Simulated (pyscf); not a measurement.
This saddle point was located with ωB97X-D3(BJ)/def2-SVP in PySCF.

```
N
H 1 1.0224
H 1 1.1913 2 108.35
H 3 0.9522 1 105.40 2 -75.40
Si 1 1.7428 2 125.02 3 -176.89
N 5 1.6023 1 114.29 2 150.40
H 6 1.0158 5 126.07 1 171.53
```
Charge 0, spin multiplicity 1.

Surface: singlet, charge 0. Lowest wavenumbers (cm⁻¹): 1313i, 53, 258, 338, 492.

Which two sides does it connect, and which bonds change?

HN=Si: [singlet] + ammonia (NH₃) <-> HN=Si=NH + hydrogen (H₂), a concerted two-bond exchange read from left to right: H–N, H–N broken and N–Si, H–H formed. At ωB97M-D3(BJ)/def2-TZVP it lies +386.6 kJ/mol from the left side and +201.1 kJ/mol from the right (each side as separated species at their lowest minima found). On the reactant side the descent ends in an adduct with a N–Si contact, 24.2 kJ/mol under the separated species and 410.8 kJ/mol under the saddle at ωB97X-D3(BJ)/def2-TZVP. What is counted as formed (N–Si) is already present as a longer contact in the reactant adduct; forming that adduct is a step of its own. The same reactants have a lower exit, to H₂N–Si:–NH₂ [singlet] (barrier +27.6 kJ/mol at ωB97M-D3(BJ)/def2-TZVP, against +386.6 kJ/mol here). This is the saddle that the search found; another between the same sides may lie lower. A restricted solution here is unstable towards spin polarisation, so biradical character is likely and single-reference numbers are less safe.
